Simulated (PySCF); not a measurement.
# doublet C2H5F− at 6 levels

Aim: a comparison of 6 runs (UB3LYP/aug-cc-pVDZ, UBLYP/aug-cc-pVDZ, UCAM-B3LYP/aug-cc-pVDZ, UM06-2X/aug-cc-pVDZ, UPBE/aug-cc-pVDZ, UTPSS/aug-cc-pVDZ) of doublet C2H5F−. The job is set up through a Python script.

The results are computed with PySCF 2.14.0.

1 further run of the same task is left out (set aside as unsound or not needed). Runs told in other sessions of the task aren't counted.

## 1. The molecule

C2H5F− has 8 atoms, charge -1, and is taken as a doublet. As SMILES of the parent species, `CCF`. The shape is that of a PBE0-D4/def2-TZVP optimisation. That shape belongs to the parent species and isn't relaxed for this state.

Bond lengths: C1–C2 1.504 Å, C2–F3 1.386 Å, C1–H4 1.093 Å, C1–H5 1.092 Å, C1–H6 1.091 Å, C2–H7 1.094 Å, C2–H8 1.094 Å. Some angles: C1–C2–F3 110.1°, C1–C2–H7 111.6°, C1–C2–H8 111.6°, F3–C2–H7 107.4°, F3–C2–H8 107.4°, C2–C1–H4 109.9°, C2–C1–H5 110.8°, C2–C1–H6 110.8°, H7–C2–H8 108.6°, H4–C1–H5 108.4°.

## 2. A single-point energy at UB3LYP/aug-cc-pVDZ (run 1)

start.xyz reads:

```xyz
8

C     -0.431700     0.566900    -0.264600
C      0.378400    -0.599100     0.230500
F      1.663300    -0.186400     0.546500
H     -1.443900     0.237400    -0.512600
H      0.018600     0.998500    -1.160400
H     -0.500300     1.343000     0.499800
H      0.464000    -1.381500    -0.529800
H     -0.056300    -1.036000     1.134800
```

job.py reads:

```python
from pyscf import gto, dft

mol = gto.Mole()
mol.atom = 'start.xyz'
mol.verbose = 3
mol.max_memory = 1860
mol.spin = 1
mol.basis = 'aug-cc-pvdz'
mol.charge = -1
mol.build()

calc0 = dft.UKS(mol, xc='b3lyp')
calc0.conv_tol = 1e-10
calc0.grids.level = 5
calc0.kernel()
if not calc0.converged:
    calc0 = calc0.newton().run(calc0.mo_coeff, calc0.mo_occ)

energy = calc0.e_tot
print('Final energy', energy)
```

The run is started by

```sh
$ OMP_NUM_THREADS=1 python job.py
```

The log of the run:

```text
WARN: HOMO -0.0222453058667407 >= LUMO -0.0222453058667398

converged SCF energy = -179.06389408242  <S^2> = 0.75004714  2S+1 = 2.0000471
Final energy -179.06389408242
```

Wall time 44 s (1 thread of Arm Neoverse V2, shared host); peak memory 0.62 GiB.

## 3. The energy at UBLYP/aug-cc-pVDZ (run 2)

job.py reads:

```python
from pyscf import gto, dft

mol = gto.M(
    atom='''
C     -0.431700     0.566900    -0.264600
C      0.378400    -0.599100     0.230500
F      1.663300    -0.186400     0.546500
H     -1.443900     0.237400    -0.512600
H      0.018600     0.998500    -1.160400
H     -0.500300     1.343000     0.499800
H      0.464000    -1.381500    -0.529800
H     -0.056300    -1.036000     1.134800
''',
    basis='aug-cc-pvdz',
    verbose=3,
    max_memory=1860,
    charge=-1,
    spin=1,
)

calc0 = dft.UKS(mol, xc='blyp')
calc0.grids.level = 5
calc0.conv_tol = 1e-10
calc0.kernel()
if not calc0.converged:
    calc0 = calc0.newton().run(calc0.mo_coeff, calc0.mo_occ)

e_final = calc0.e_tot
print('E(%s) = %.9f' % ('BLYP', e_final))
```

The run is started by

```sh
$ OMP_NUM_THREADS=1 python job.py
```

The log of the run:

```text
WARN: HOMO -0.0309355140880365 >= LUMO -0.0309355140880339

converged SCF energy = -178.995594640551  <S^2> = 0.7500377  2S+1 = 2.0000377
E(BLYP) = -178.995594641
```

Run time: 44 s. Hardware: 1 thread of Arm Neoverse V2, shared host; peak memory 0.62 GiB.

Run 3 isn't shown in full; the table further down has it.

## 4. The energy at UM06-2X/aug-cc-pVDZ (run 4)

input.py reads:

```python
from pyscf import gto, dft

system = gto.Mole()
system.atom = '''
C       -0.431700       0.566900      -0.264600
C        0.378400      -0.599100       0.230500
F        1.663300      -0.186400       0.546500
H       -1.443900       0.237400      -0.512600
H        0.018600       0.998500      -1.160400
H       -0.500300       1.343000       0.499800
H        0.464000      -1.381500      -0.529800
H       -0.056300      -1.036000       1.134800
'''
system.charge = -1
system.basis = 'aug-cc-pvdz'
system.verbose = 3
system.spin = 1
system.max_memory = 1860
system.build()

mf = dft.UKS(system)
mf.xc = 'm06-2x'
mf.conv_tol = 1e-10
mf.grids.level = 5
mf.kernel()
if not mf.converged:
    mf = mf.newton().run(mf.mo_coeff, mf.mo_occ)

e_final = mf.e_tot
print('E = %.10f Eh' % e_final)
```

The run is started by

```sh
$ OMP_NUM_THREADS=1 python input.py
```

The log of the run:

```text
WARN: HOMO -0.0101037702419395 >= LUMO -0.0101037702419404

converged SCF energy = -178.974485040806  <S^2> = 0.75038887  2S+1 = 2.0003888
E = -178.9744850408 Eh
```

It took 1.9 min on 1 thread of Arm Neoverse V2, shared host; peak memory 0.68 GiB.

Run 5 isn't shown in full; the table further down has it.

## 5. The energy at UTPSS/aug-cc-pVDZ (run 6)

job.py reads:

```python
from pyscf import gto, dft

mol = gto.M(
    atom='''
C       -0.431700       0.566900      -0.264600
C        0.378400      -0.599100       0.230500
F        1.663300      -0.186400       0.546500
H       -1.443900       0.237400      -0.512600
H        0.018600       0.998500      -1.160400
H       -0.500300       1.343000       0.499800
H        0.464000      -1.381500      -0.529800
H       -0.056300      -1.036000       1.134800
''',
    charge=-1,
    spin=1,
    verbose=4,
    max_memory=1860,
    basis='aug-cc-pvdz',
)

calc0 = dft.UKS(mol)
calc0.xc = 'tpss'
calc0.grids.level = 5
calc0.conv_tol = 1e-10
calc0.kernel()
if not calc0.converged:
    calc0 = calc0.newton().run(calc0.mo_coeff, calc0.mo_occ)

etot = calc0.e_tot
print(f'total energy: {etot:.8f} hartree')
```

The run is started by

```sh
$ OMP_NUM_THREADS=1 python job.py
```

The log of the run:

```text
PySCF version 2.14.0

[... 58 lines left out ...]
WARN: HOMO -0.0262588111069402 >= LUMO -0.0262588111069419
[... 54 lines left out ...]
converged SCF energy = -179.082433534277  <S^2> = 0.75017106  2S+1 = 2.0001711
total energy: -179.08243353 hartree
```

Wall time 1.8 min (1 thread of Arm Neoverse V2, shared host); peak memory 0.68 GiB.

## 6. Overview of the runs

```csv
run,level,energy (Eh),HOMO energy (eV),LUMO energy (eV),⟨S²⟩,wall time
1,UB3LYP/aug-cc-pVDZ,-179.063894,1.59,2.47,0.750,44 s
2,UBLYP/aug-cc-pVDZ,-178.995595,1.91,2.31,0.750,44 s
3,UCAM-B3LYP/aug-cc-pVDZ,-178.983193,1.15,2.98,0.750,73 s
4,UM06-2X/aug-cc-pVDZ,-178.974485,1.38,2.84,0.750,1.9 min
5,UPBE/aug-cc-pVDZ,-178.850577,1.73,2.13,0.750,44 s
6,UTPSS/aug-cc-pVDZ,-179.082434,1.78,2.16,0.750,1.8 min
```

## 7. What came out

| quantity | value |
| --- | --- |
| run 6: total energy | -179.08243 Eh |
| run 6: HOMO energy (highest over α and β) | 1.78 eV |
| run 6: LUMO energy (lowest over α and β) | 2.16 eV |
| run 6: ⟨S²⟩ | 0.750 |

In words: Totals of different functionals can't be ranked against each other. In all runs the HOMO lies above zero, from self-interaction, a short basis or an electron that isn't bound. All runs together took 7.2 min, the longest 1.9 min.
